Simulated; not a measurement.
C₃H₇, charge -1, triplet, geometry from GFN2-xTB of the parent state (a higher spin typed on purpose: for a closed-shell molecule this is an excited state) (a gas-phase anion, which may not be bound at this level); the program with HF/STO-3G.

The input:
Input:
```yaml
crystal:
  periodic: [false, false, false]
  atoms:
    - {symbol: C, position_ang: [0.00186015, 0.10449024, 0.56640373]}
    - {symbol: C, position_ang: [-0.00172720, 1.41771511, -0.19203030]}
    - {symbol: C, position_ang: [0.00006446, -1.22825686, -0.25191409]}
    - {symbol: H, position_ang: [-0.88084995, 0.06118922, 1.22991746]}
    - {symbol: H, position_ang: [0.88915671, 0.06252487, 1.22385812]}
    - {symbol: H, position_ang: [0.00293214, -2.12288703, 0.38856881]}
    - {symbol: H, position_ang: [0.88547984, 1.38891864, -0.89834554]}
    - {symbol: H, position_ang: [-0.89370483, 1.38757606, -0.89225478]}
    - {symbol: H, position_ang: [-0.88482823, -1.27117245, -0.89022816]}
    - {symbol: H, position_ang: [0.88062988, -1.26984023, -0.89627193]}
basis:
  gaussian:
    orbitals: STO-3G
hamiltonian:
  xc: hf
total_charge: -1
magnetization: {spin_polarized: true, initial_magnetization: 2}
```

Output, abridged:

```
Functional definition: HF
307 factors; integrals over basis functions are off by at most 2.9e-5 eV
mean field evaluation 1: about -3144.3651 eV, gradient 1.4e1 eV
mean field evaluation 2: about -3144.6268 eV, gradient 1.4e1 eV
mean field evaluation 4: about -3146.4960 eV, gradient 2.0e0 eV
mean field evaluation 8: about -3146.6065 eV, gradient 3.4e-1 eV
mean field evaluation 16: about -3146.6591 eV, gradient 6.3e-1 eV
mean field evaluation 32: about -3147.1422 eV, gradient 9.2e-1 eV
mean field -3147.40672861 eV, -115.6650638876 hartree, gradient 1.6e-5 eV, S^2 2.021281; 2 other end points of the search recorded, 0 dependent functions left out
reference -3147.40672861 eV, -115.6650638876 hartree; 14, 12 occupied and 8, 10 virtual orbitals, 307 factors
Total energy: -3147.40672861 eV, -115.6650638876 hartree
```
